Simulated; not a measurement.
Species: CH$_{3}$N, net charge 0, singlet state. SMILES: C=N
Geometry from a B3LYP-D3(BJ)/def2-TZVP optimisation:
```
C
N 1 1.2631
H 2 1.0217 1 111.31
H 1 1.0903 2 118.89 3 -180.00
H 1 1.0949 4 116.21 2 -180.00
```
Charge 0, spin multiplicity 1.

Computed values are from the program. Cores are frozen in the correlated levels unless marked. UHF or UKS for open shells. Spin-orbit coupling is left out. No relativistic terms. CBS(X,Y): correlation extrapolated as X^-3; Hartree-Fock from the larger set.

```json
{
 "atomisation energy De": "437.7 kcal/mol at CCSD(T)/CBS(def2-TZVPPD,def2-QZVPPD)",
 "vertical_triplet_singlet_gap": "4.64 eV at CCSD(T)/CBS(def2-TZVPPD,def2-QZVPPD)",
 "total_energy": "-94.5173 Eh at CCSD(T)/CBS(def2-TZVPPD,def2-QZVPPD)",
 "dipole_moment": "2.00 D at CCSD(T)/aug-cc-pVDZ",
 "T1 diagnostic": "0.012 at CCSD/def2-QZVPPD",
 "measured enthalpy of formation, 298 K": "21.2 kcal/mol (Active Thermochemical Tables 1.112 (ions: stationary electron), as tabulated in the package chemicals)",
 "measured_dipole_moment": "2.00 D (NIST CCCBDB, as tabulated in the package chemicals; older table, unchecked)"
}
```
